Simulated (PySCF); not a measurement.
The gradient vanishes at this geometry of C2H3.

```xyz
5

C      0.7822    -0.3520     0.1500
C     -0.4766    -0.0131     0.0038
H      1.7671     0.0814    -0.0285
H     -0.7718     0.9671    -0.4075
H     -1.3004    -0.6839     0.2821
```
Charge 0, spin multiplicity 2.

Q: Minimum or saddle, according to B3LYP-D3(BJ)/def2-SVP, unrestricted, density fitting (PySCF)?

A: Minimum. Modes (cm⁻¹): 701, 821, 911, 1031, 1362, 1664, 3046, 3148, 3241. Grid noise in these wavenumbers is a few cm⁻¹. At this point <S²> = 0.76.
